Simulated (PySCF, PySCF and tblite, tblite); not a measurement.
# C₄H₆O: conformers and averaged spectra, part 2 of 4

PySCF and tblite. Atoms count from 0. Earlier steps stand in the parts before.

### 10 Shieldings, conformer 1: PBE0/pcSseg-1 in cyclohexane

Job settings and geometry (Å):

```
{"job": {"xc": "PBE0", "basis": "pcSseg-1", "solvent": "cyclohexane", "kind": "nmr", "pop": false}, "charge": 0, "multiplicity": 1}
C     -0.580382     1.368080     0.107946
C      0.001851     0.163436     0.016114
C     -0.714498    -1.140927    -0.104168
C      1.482694     0.113027     0.025277
O      2.122356    -0.903007    -0.082822
H     -1.666586     1.491390     0.097804
H      0.026781     2.274968     0.194413
H     -0.474795    -1.789664     0.752817
H     -1.802778    -1.005516    -0.155402
H     -0.374222    -1.682827    -0.999754
H      1.984481     1.109603     0.136366
```

The log of the run:

```text
coarse grid: 9152 points
cycle   1  E = -230.7880439172  dE =  5.773e-01  |g| = 7.375e-01  |ddm| = 2.913e+00
cycle   2  E = -230.4685816110  dE =  3.195e-01  |g| = 1.476e+00  |ddm| = 2.257e+00
cycle   3  E = -230.8937750648  dE = -4.252e-01  |g| = 1.260e-01  |ddm| = 1.754e+00
cycle   4  E = -230.8973362072  dE = -3.561e-03  |g| = 5.072e-02  |ddm| = 1.537e-01
cycle   5  E = -230.8979546751  dE = -6.185e-04  |g| = 1.193e-02  |ddm| = 5.568e-02
cycle   6  E = -230.8979846990  dE = -3.002e-05  |g| = 5.103e-03  |ddm| = 1.249e-02
cycle   7  E = -230.8979907321  dE = -6.033e-06  |g| = 1.499e-03  |ddm| = 5.041e-03
final grid: 88272 points
cycle   8  E = -230.9380055992  dE = -4.768e-06  |g| = 1.242e-02  |ddm| = 2.395e-02
cycle   9  E = -230.9379284275  dE =  7.717e-05  |g| = 2.370e-02  |ddm| = 2.967e-02
cycle  10  E = -230.9380363198  dE = -1.079e-04  |g| = 1.993e-03  |ddm| = 2.052e-02
cycle  11  E = -230.9380372074  dE = -8.876e-07  |g| = 1.791e-04  |ddm| = 1.547e-03
cycle  12  E = -230.9380372116  dE = -4.197e-09  |g| = 1.168e-04  |ddm| = 2.229e-04
cycle  13  E = -230.9380372147  dE = -3.147e-09  |g| = 3.357e-05  |ddm| = 1.026e-04
cycle  14  E = -230.9380372150  dE = -2.906e-10  |g| = 5.775e-06  |ddm| = 3.666e-05
converged SCF energy = -230.9380372150

GIAO shielding tensors (ppm)
atom      isotropic    diamagn.    paramagn.     s11        s22        s33       span
  0 C       40.571     254.458    -213.888    -78.779     45.333    155.158    233.938
  1 C       29.636     263.919    -234.282    -80.466     18.974    150.400    230.865
  2 C      167.507     245.978     -78.471    156.682    163.572    182.268     25.586
  3 C      -14.505     246.443    -260.948    -98.383    -23.821     78.689    177.072
  4 O     -329.656     400.163    -729.819   -949.580   -398.082    358.694   1308.274
  5 H       24.600      30.492      -5.892     20.909     24.488     28.404      7.495
  6 H       25.064      30.482      -5.418     21.557     25.259     28.375      6.819
  7 H       29.323      28.978       0.345     25.822     27.077     35.070      9.248
  8 H       29.550      29.758      -0.209     25.541     28.769     34.340      8.800
  9 H       29.210      29.101       0.108     25.469     27.339     34.821      9.352
 10 H       21.807      28.661      -6.854     20.444     21.290     23.687      3.243
```

It took 6.6 s on 1 thread of Arm Neoverse V1, shared host; peak memory 0.59 GiB.

This run: HOMO -7.55 eV, LUMO -1.66 eV; dipole 3.25 D.

### 11 Single-point energy, conformer 1: PBE0/def2-TZVP in cyclohexane

The job, as its differences from that of step 10:

```diff
@@ -1,2 +1,2 @@
-{"job": {"xc": "PBE0", "basis": "pcSseg-1", "solvent": "cyclohexane", "kind": "nmr", "pop": false}, "charge": 0, "multiplicity": 1}
+{"job": {"xc": "PBE0", "basis": "def2-TZVP", "solvent": "cyclohexane", "kind": "sp"}, "charge": 0, "multiplicity": 1}
 C     -0.580382     1.368080     0.107946
```

The log of the run:

```text
coarse grid: 9152 points
cycle   1  E = -230.9449815769  dE =  5.718e-01  |g| = 7.559e-01  |ddm| = 2.472e+00
cycle   2  E = -230.5977738032  dE =  3.472e-01  |g| = 1.535e+00  |ddm| = 3.252e+00
cycle   3  E = -231.0545020353  dE = -4.567e-01  |g| = 1.377e-01  |ddm| = 2.667e+00
cycle   4  E = -231.0586080501  dE = -4.106e-03  |g| = 5.750e-02  |ddm| = 1.322e-01
cycle   5  E = -231.0593954604  dE = -7.874e-04  |g| = 1.310e-02  |ddm| = 5.485e-02
cycle   6  E = -231.0594316947  dE = -3.623e-05  |g| = 5.388e-03  |ddm| = 1.185e-02
cycle   7  E = -231.0594383843  dE = -6.690e-06  |g| = 1.658e-03  |ddm| = 6.015e-03
final grid: 88272 points
cycle   8  E = -231.0498433360  dE = -3.244e-05  |g| = 1.198e-02  |ddm| = 7.210e-02
cycle   9  E = -231.0497727364  dE =  7.060e-05  |g| = 2.273e-02  |ddm| = 2.641e-02
cycle  10  E = -231.0498712574  dE = -9.852e-05  |g| = 2.144e-03  |ddm| = 1.966e-02
cycle  11  E = -231.0498722265  dE = -9.691e-07  |g| = 2.520e-04  |ddm| = 1.915e-03
cycle  12  E = -231.0498722361  dE = -9.668e-09  |g| = 1.584e-04  |ddm| = 2.566e-04
cycle  13  E = -231.0498722419  dE = -5.775e-09  |g| = 3.750e-05  |ddm| = 1.108e-04
cycle  14  E = -231.0498722422  dE = -3.454e-10  |g| = 9.517e-06  |ddm| = 4.691e-05
converged SCF energy = -231.0498722422
```

Run time: 6.9 s. Hardware: 1 thread of Arm Neoverse V1, shared host; peak memory 0.79 GiB.

Key values: HOMO -7.55 eV, LUMO -1.68 eV; dipole 3.30 D.

### 12 Shieldings, conformer 2: PBE0/pcSseg-1 in cyclohexane

Job settings and geometry (Å):

```
{"job": {"xc": "PBE0", "basis": "pcSseg-1", "solvent": "cyclohexane", "kind": "nmr", "pop": false}, "charge": 0, "multiplicity": 1}
C     -0.436302    -1.421920    -0.164895
C     -0.114071    -0.131040    -0.005822
C      1.264432     0.434113    -0.148135
C     -1.204041     0.827129     0.339489
O     -2.359958     0.531245     0.504913
H      0.310421    -2.178515    -0.418694
H     -1.476527    -1.733948    -0.038419
H      1.296136     1.209525    -0.931200
H      1.593865     0.915540     0.787295
H      1.995900    -0.342807    -0.407549
H     -0.869718     1.893280     0.440766
```

The log of the run:

```text
coarse grid: 9152 points
cycle   1  E = -230.7809375694  dE =  5.701e-01  |g| = 7.436e-01  |ddm| = 2.909e+00
cycle   2  E = -230.4580964650  dE =  3.228e-01  |g| = 1.490e+00  |ddm| = 2.179e+00
cycle   3  E = -230.8881878464  dE = -4.301e-01  |g| = 1.278e-01  |ddm| = 1.677e+00
cycle   4  E = -230.8918688816  dE = -3.681e-03  |g| = 4.937e-02  |ddm| = 1.540e-01
cycle   5  E = -230.8924552566  dE = -5.864e-04  |g| = 9.938e-03  |ddm| = 5.239e-02
cycle   6  E = -230.8924744953  dE = -1.924e-05  |g| = 3.666e-03  |ddm| = 7.755e-03
cycle   7  E = -230.8924770779  dE = -2.583e-06  |g| = 1.522e-03  |ddm| = 3.673e-03
final grid: 88272 points
cycle   8  E = -230.9330475634  dE = -6.907e-06  |g| = 1.157e-02  |ddm| = 2.182e-02
cycle   9  E = -230.9329816779  dE =  6.589e-05  |g| = 2.193e-02  |ddm| = 2.684e-02
cycle  10  E = -230.9330744515  dE = -9.277e-05  |g| = 1.924e-03  |ddm| = 1.858e-02
cycle  11  E = -230.9330752516  dE = -8.001e-07  |g| = 2.260e-04  |ddm| = 1.385e-03
cycle  12  E = -230.9330752601  dE = -8.487e-09  |g| = 1.433e-04  |ddm| = 3.060e-04
cycle  13  E = -230.9330752652  dE = -5.095e-09  |g| = 2.940e-05  |ddm| = 1.288e-04
cycle  14  E = -230.9330752654  dE = -2.019e-10  |g| = 5.552e-06  |ddm| = 2.958e-05
converged SCF energy = -230.9330752654

GIAO shielding tensors (ppm)
atom      isotropic    diamagn.    paramagn.     s11        s22        s33       span
  0 C       51.746     253.434    -201.688    -59.606     49.708    165.135    224.741
  1 C       37.466     263.456    -225.990    -80.482     43.516    149.364    229.846
  2 C      164.096     246.668     -82.572    153.356    154.921    184.010     30.654
  3 C      -11.913     246.694    -258.607    -96.575    -25.365     86.201    182.776
  4 O     -318.337     399.458    -717.795   -928.873   -401.608    375.470   1304.343
  5 H       25.457      30.522      -5.064     22.855     24.820     28.697      5.842
  6 H       24.605      30.539      -5.934     22.515     23.361     27.939      5.424
  7 H       29.116      28.839       0.276     25.940     26.527     34.879      8.939
  8 H       29.126      28.838       0.288     25.945     26.538     34.895      8.951
  9 H       29.159      29.548      -0.388     25.570     28.503     33.405      7.835
 10 H       21.765      28.426      -6.661     19.960     21.625     23.710      3.750
```

Wall time 6.6 s (1 thread of Arm Neoverse V1, shared host); peak memory 0.59 GiB.

This run: HOMO -7.55 eV, LUMO -1.76 eV; dipole 3.28 D.

### 13 Single-point energy, conformer 2: PBE0/def2-TZVP in cyclohexane

The job, as its differences from that of step 12:

```diff
@@ -1,2 +1,2 @@
-{"job": {"xc": "PBE0", "basis": "pcSseg-1", "solvent": "cyclohexane", "kind": "nmr", "pop": false}, "charge": 0, "multiplicity": 1}
+{"job": {"xc": "PBE0", "basis": "def2-TZVP", "solvent": "cyclohexane", "kind": "sp"}, "charge": 0, "multiplicity": 1}
 C     -0.436302    -1.421920    -0.164895
```

The log of the run:

```text
coarse grid: 9152 points
cycle   1  E = -230.9367077875  dE =  5.657e-01  |g| = 7.631e-01  |ddm| = 2.481e+00
cycle   2  E = -230.5859068793  dE =  3.508e-01  |g| = 1.550e+00  |ddm| = 3.246e+00
cycle   3  E = -231.0481400146  dE = -4.622e-01  |g| = 1.392e-01  |ddm| = 2.653e+00
cycle   4  E = -231.0523540548  dE = -4.214e-03  |g| = 5.595e-02  |ddm| = 1.301e-01
cycle   5  E = -231.0531026220  dE = -7.486e-04  |g| = 1.047e-02  |ddm| = 4.736e-02
cycle   6  E = -231.0531238420  dE = -2.122e-05  |g| = 3.673e-03  |ddm| = 7.256e-03
cycle   7  E = -231.0531263640  dE = -2.522e-06  |g| = 1.488e-03  |ddm| = 4.086e-03
final grid: 88272 points
cycle   8  E = -231.0442461722  dE = -3.338e-05  |g| = 1.108e-02  |ddm| = 6.768e-02
cycle   9  E = -231.0441875458  dE =  5.863e-05  |g| = 2.075e-02  |ddm| = 2.411e-02
cycle  10  E = -231.0442701967  dE = -8.265e-05  |g| = 2.082e-03  |ddm| = 1.858e-02
cycle  11  E = -231.0442710653  dE = -8.686e-07  |g| = 2.970e-04  |ddm| = 1.704e-03
cycle  12  E = -231.0442710782  dE = -1.291e-08  |g| = 2.030e-04  |ddm| = 3.591e-04
cycle  13  E = -231.0442710886  dE = -1.043e-08  |g| = 3.239e-05  |ddm| = 1.507e-04
cycle  14  E = -231.0442710888  dE = -2.368e-10  |g| = 9.136e-06  |ddm| = 3.471e-05
converged SCF energy = -231.0442710888
```

It took 6.8 s on 1 thread of Arm Neoverse V1, shared host; peak memory 0.82 GiB.

In short: HOMO -7.55 eV, LUMO -1.81 eV; dipole 3.31 D.

### 14 Averages: properties at PBE0/pcSseg-1 in cyclohexane

Job settings and geometry (Å):

```
{"job": {"study": "conf", "smiles": "C=C(C)C=O", "search": {"seed": 4875, "n_embed": 90, "ff_keep": 14, "window": 4.0, "nmax": 5, "temps": [180, 230, 298.15, 330, 400], "t_ref": 298.15, "order": 0.0005, "geom": true}, "level": {"nmr": {"xc": "PBE0", "basis": "pcSseg-1", "solvent": "cyclohexane"}, "sp": {"xc": "PBE0", "basis": "def2-TZVP", "solvent": "cyclohexane"}}, "kind": "conf"}, "charge": 0, "multiplicity": 1}
C     -0.580382     1.368080     0.107946
C      0.001851     0.163436     0.016114
C     -0.714498    -1.140927    -0.104168
C      1.482694     0.113027     0.025277
O      2.122356    -0.903007    -0.082822
H     -1.666586     1.491390     0.097804
H      0.026781     2.274968     0.194413
H     -0.474795    -1.789664     0.752817
H     -1.802778    -1.005516    -0.155402
H     -0.374222    -1.682827    -0.999754
H      1.984481     1.109603     0.136366
```

The log of the run:

```text
conformer  sym    E(xTB)   E(DFT)   G(298.15 K)  weight  dipole/D
    1     Cs      0.000    0.000    0.000   0.9976    3.295
    2     Cs      0.426    3.536    3.582   0.0024    3.313

mean shielding (ppm) by class
class atoms           180 K      230 K   298.15 K      330 K      400 K
  0 C  0             40.571     40.575     40.597     40.618     40.696
  1 C  1             29.636     29.639     29.655      29.67     29.724
  2 C  2            167.507    167.506    167.499    167.493    167.469
  3 C  3            -14.505    -14.504    -14.499    -14.494    -14.476
  4 O  4           -329.656   -329.652    -329.63   -329.608   -329.529
  5 H  5               24.6     24.601     24.602     24.604      24.61
  6 H  6             25.064     25.064     25.063     25.062     25.059
  7 H  7,8,9         29.361     29.361      29.36      29.36     29.358
  8 H  10            21.807     21.807     21.807     21.807     21.807
```

Run time: 27 s. Hardware: 1 thread of Arm Neoverse V1, shared host. This counts the runs that the step sums up.

Against the first level, at 298 K (shifts, ppm; largest changes first):

```tsv
atoms	PBE0/pcSseg-1	PBE0/pcSseg-1 in cyclohexane	change
O4	687.9	667.9	-20.0
C0	141.6	144.2	+2.6
C3	196.7	199.3	+2.6
C1	155.0	155.2	+0.2
H6	6.02	6.19	+0.17
H5	6.49	6.66	+0.17
H7, H8, H9	1.88	1.90	+0.02
C2	17.3	17.3	-0.0
H10	9.46	9.45	-0.01
```

Weights: from PBE0/def2-TZVP energies 1: 100 %, 2: 0 %; from PBE0/def2-TZVP in cyclohexane energies 1: 100 %, 2: 0 % (with a dispersion term where the level has one and the same thermal terms, so they don't follow from the SCF energies alone). Times: 28 s and 27 s.

### 15 Shieldings, conformer 1: PBE0/pcSseg-1 in chloroform

Job settings and geometry (Å):

```
{"job": {"xc": "PBE0", "basis": "pcSseg-1", "solvent": "chloroform", "kind": "nmr", "pop": false}, "charge": 0, "multiplicity": 1}
C     -0.580382     1.368080     0.107946
C      0.001851     0.163436     0.016114
C     -0.714498    -1.140927    -0.104168
C      1.482694     0.113027     0.025277
O      2.122356    -0.903007    -0.082822
H     -1.666586     1.491390     0.097804
H      0.026781     2.274968     0.194413
H     -0.474795    -1.789664     0.752817
H     -1.802778    -1.005516    -0.155402
H     -0.374222    -1.682827    -0.999754
H      1.984481     1.109603     0.136366
```

The log of the run:

```text
coarse grid: 9152 points
cycle   1  E = -230.7949236146  dE =  5.706e-01  |g| = 7.286e-01  |ddm| = 2.913e+00
cycle   2  E = -230.5190548022  dE =  2.759e-01  |g| = 1.403e+00  |ddm| = 2.036e+00
cycle   3  E = -230.8967857093  dE = -3.777e-01  |g| = 1.183e-01  |ddm| = 1.550e+00
cycle   4  E = -230.8999619218  dE = -3.176e-03  |g| = 4.432e-02  |ddm| = 1.381e-01
cycle   5  E = -230.9004373791  dE = -4.755e-04  |g| = 9.400e-03  |ddm| = 4.710e-02
cycle   6  E = -230.9004565886  dE = -1.921e-05  |g| = 3.491e-03  |ddm| = 9.318e-03
cycle   7  E = -230.9004591337  dE = -2.545e-06  |g| = 1.274e-03  |ddm| = 3.840e-03
final grid: 88272 points
cycle   8  E = -230.9404669263  dE = -7.270e-06  |g| = 1.180e-02  |ddm| = 2.370e-02
cycle   9  E = -230.9404036316  dE =  6.329e-05  |g| = 2.184e-02  |ddm| = 2.683e-02
cycle  10  E = -230.9404948770  dE = -9.125e-05  |g| = 1.861e-03  |ddm| = 1.821e-02
cycle  11  E = -230.9404956438  dE = -7.668e-07  |g| = 1.570e-04  |ddm| = 1.408e-03
cycle  12  E = -230.9404956471  dE = -3.332e-09  |g| = 1.029e-04  |ddm| = 1.966e-04
cycle  13  E = -230.9404956495  dE = -2.388e-09  |g| = 3.045e-05  |ddm| = 8.488e-05
cycle  14  E = -230.9404956497  dE = -2.314e-10  |g| = 4.738e-06  |ddm| = 3.016e-05
converged SCF energy = -230.9404956497

GIAO shielding tensors (ppm)
atom      isotropic    diamagn.    paramagn.     s11        s22        s33       span
  0 C       38.593     254.391    -215.798    -81.364     41.379    155.763    237.128
  1 C       29.967     263.904    -233.938    -78.838     18.606    150.132    228.970
  2 C      167.891     246.109     -78.219    156.905    164.137    182.631     25.726
  3 C      -16.304     246.533    -262.837    -97.524    -31.037     79.650    177.174
  4 O     -310.469     400.762    -711.231   -912.646   -380.130    361.367   1274.012
  5 H       24.446      30.347      -5.902     20.720     24.349     28.269      7.550
  6 H       24.899      30.331      -5.432     21.378     25.115     28.204      6.826
  7 H       29.342      29.016       0.326     25.827     27.110     35.089      9.262
  8 H       29.454      29.680      -0.226     25.413     28.622     34.327      8.914
  9 H       29.244      29.158       0.086     25.493     27.397     34.843      9.350
 10 H       21.797      28.592      -6.795     20.352     21.304     23.735      3.383
```

It took 6.6 s on 1 thread of Arm Neoverse V1, shared host; peak memory 0.59 GiB.

Key values: HOMO -7.58 eV, LUMO -1.63 eV; dipole 3.57 D.

### 16 Single-point energy, conformer 1: PBE0/def2-TZVP in chloroform

The job, as its differences from that of step 15:

```diff
@@ -1,2 +1,2 @@
-{"job": {"xc": "PBE0", "basis": "pcSseg-1", "solvent": "chloroform", "kind": "nmr", "pop": false}, "charge": 0, "multiplicity": 1}
+{"job": {"xc": "PBE0", "basis": "def2-TZVP", "solvent": "chloroform", "kind": "sp"}, "charge": 0, "multiplicity": 1}
 C     -0.580382     1.368080     0.107946
```

The log of the run:

```text
coarse grid: 9152 points
cycle   1  E = -230.9518060502  dE =  5.651e-01  |g| = 7.472e-01  |ddm| = 2.471e+00
cycle   2  E = -230.6493654590  dE =  3.024e-01  |g| = 1.463e+00  |ddm| = 2.907e+00
cycle   3  E = -231.0576375342  dE = -4.083e-01  |g| = 1.296e-01  |ddm| = 2.344e+00
cycle   4  E = -231.0613079023  dE = -3.670e-03  |g| = 5.103e-02  |ddm| = 1.185e-01
cycle   5  E = -231.0619306773  dE = -6.228e-04  |g| = 1.052e-02  |ddm| = 4.619e-02
cycle   6  E = -231.0619543790  dE = -2.370e-05  |g| = 3.888e-03  |ddm| = 9.525e-03
cycle   7  E = -231.0619575848  dE = -3.206e-06  |g| = 1.430e-03  |ddm| = 5.046e-03
final grid: 88272 points
cycle   8  E = -231.0523573786  dE = -3.477e-05  |g| = 1.138e-02  |ddm| = 7.178e-02
cycle   9  E = -231.0522995471  dE =  5.783e-05  |g| = 2.092e-02  |ddm| = 2.347e-02
cycle  10  E = -231.0523827097  dE = -8.316e-05  |g| = 2.016e-03  |ddm| = 1.725e-02
cycle  11  E = -231.0523835539  dE = -8.442e-07  |g| = 2.279e-04  |ddm| = 1.797e-03
cycle  12  E = -231.0523835621  dE = -8.210e-09  |g| = 1.414e-04  |ddm| = 2.348e-04
cycle  13  E = -231.0523835667  dE = -4.549e-09  |g| = 3.308e-05  |ddm| = 9.532e-05
cycle  14  E = -231.0523835669  dE = -2.574e-10  |g| = 8.709e-06  |ddm| = 3.898e-05
converged SCF energy = -231.0523835669
```

It took 6.9 s on 1 thread of Arm Neoverse V1, shared host; peak memory 0.81 GiB.

This run: HOMO -7.58 eV, LUMO -1.66 eV; dipole 3.64 D.

[end of part 2 of 4]
